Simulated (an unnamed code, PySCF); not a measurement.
Noncovalent pair: NH3 (SMILES N) (first 4 atoms) with C2H4 (SMILES C=C); geometry from B3LYP-D3(BJ)/def2-TZVP.
(charge 0, multiplicity 1):
```xyz
10

N      0.123    -0.087    -0.166
H      0.329     0.708    -0.760
H      0.724    -0.849    -0.460
H     -0.833    -0.365    -0.354
C     -0.435    -0.310     4.140
C      0.359     0.424     3.373
H     -1.126    -1.029     3.716
H     -0.431    -0.225     5.221
H      1.047     1.141     3.807
H      0.352     0.335     2.292
```

Quantity: the interaction energy.

Monomers are frozen at their geometry in the pair; levels with a basis set take the counterpoise correction.

Frozen-core correlation. CBS: X⁻³ extrapolation of the correlation energy, Hartree–Fock from the larger set.

Programs: unnamed code (Gaussian orbitals); PySCF for the dispersion terms. Values without a source in brackets are computed.

Costs are ratios of core time to PBE/def2-TZVPPD (roughly 6 s), for whole runs (searches for the state included, and forces where a run took them) on one shared machine, so rough; each difference counts from -1.26 kcal/mol (MP2/CBS(aug-cc-pVDZ, aug-cc-pVTZ) + ΔCCSD(T)/aug-cc-pVDZ, a level with limits of its own).

```json
[
 {"level": "MP2/aug-cc-pVTZ", "basis functions": "299", "cost": "×0.7"},
 {"level": "SVWN5/def2-TZVPPD", "basis functions": "230", "cost": "×0.7"},
 {"level": "revPBE/def2-TZVPPD", "basis functions": "230", "cost": "×1"},
 {"level": "PBE/def2-TZVPPD", "basis functions": "230", "cost": "×1"},
 {"level": "BLYP/def2-TZVPPD", "basis functions": "230", "cost": "×1"},
 {"level": "BLYP-D3(BJ)/def2-TZVPPD", "basis functions": "230", "cost": "×1"},
 {"level": "r2SCAN/def2-TZVPPD", "basis functions": "230", "cost": "×1"},
 {"level": "B3LYP-D3(BJ)/def2-TZVPPD", "basis functions": "230", "cost": "×1"},
 {"level": "CAM-B3LYP-D3(BJ)/def2-TZVPPD", "basis functions": "230", "cost": "×2"},
 {"level": "wB97M-V/def2-TZVPPD", "basis functions": "230", "cost": "×3"},
 {"level": "wB97X-V/def2-TZVPPD", "basis functions": "230", "cost": "×3"},
 {"level": "CCSD(T)/aug-cc-pVDZ", "basis functions": "132", "cost": "×4"}
]
```

Each difference (kcal/mol): MP2/aug-cc-pVTZ 0.08; SVWN5/def2-TZVPPD -1.32; revPBE/def2-TZVPPD 1.07; PBE/def2-TZVPPD 0.14; BLYP/def2-TZVPPD 1.02; BLYP-D3(BJ)/def2-TZVPPD 0.14; r2SCAN/def2-TZVPPD 0.40; B3LYP-D3(BJ)/def2-TZVPPD -0.05; CAM-B3LYP-D3(BJ)/def2-TZVPPD -0.13; wB97M-V/def2-TZVPPD 0.03; wB97X-V/def2-TZVPPD 0.00; CCSD(T)/aug-cc-pVDZ 0.26.

The unnamed code is a first-principles code.
